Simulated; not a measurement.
The input, for the program:

```yaml
crystal:
  periodic: [false, false, false]
  atoms:
    - {symbol: O, position_ang: [0.000000, 0.000000, 0.000000]}
    - {symbol: C, position_ang: [0.000000, 0.000000, 1.123387]}
basis:
  gaussian: {orbitals: "6-31++G**"}
total_charge: 1
magnetization: {spin_polarized: false, initial_magnetization: 1}
correlation: {active_space: {ras: {orbitals: [4, 1, 31], electrons: 9, max_holes: 2, max_particles: 2}, fixed_orbitals: true}}
output: {forces: true}
```

```sh
$ dft run in.yaml --threads 1 --pin off --events-out ev --progress --plain --max-ram 2176MiB
```

Output:

```
335 factors; integrals over basis functions are off by at most 7.5e-4 eV
mean field evaluation 1: about -3046.3981 eV, gradient 6.2e1 eV
mean field evaluation 2: about -3046.4102 eV, gradient 6.2e1 eV
mean field evaluation 4: about -3053.8285 eV, gradient 1.1e1 eV
mean field evaluation 8: about -3054.4236 eV, gradient 3.5e-1 eV
mean field evaluation 16: about -3052.5290 eV, gradient 1.5e-1 eV
mean field evaluation 32: about -3054.4234 eV, gradient 4.0e-1 eV
mean field -3054.42469603 eV, -112.2480372158 hartree, gradient 1.9e-6 eV, S^2 0.750000; 2 other end points of the search recorded, 0 dependent functions left out
reference -3054.42469603 eV, -112.2480372158 hartree; 7, 6 occupied and 31, 32 virtual orbitals, 335 factors
state -3061.60916383 eV, -112.5120615377 hartree
the calculation of the forces begins
Total energy: -3061.60916383 eV, -112.5120615377 hartree
Atom 0 at     0.000000     0.000000     0.000000 Å, force     0.000000    -0.000000     0.542470 eV/Å
Atom 1 at     0.000000     0.000000     1.123387 Å, force    -0.000000     0.000000    -0.542470 eV/Å
Dipole moment:     0.000000     0.000000     0.586815 e Å
```

Forces (eV/Å):
```
O    0.000  0.000  0.542
C    0.000  0.000 -0.542
```

Ran on 1 thread of Intel Xeon Platinum 8488C, shared host: 1.9 s wall, 0.16 GiB peak host memory.
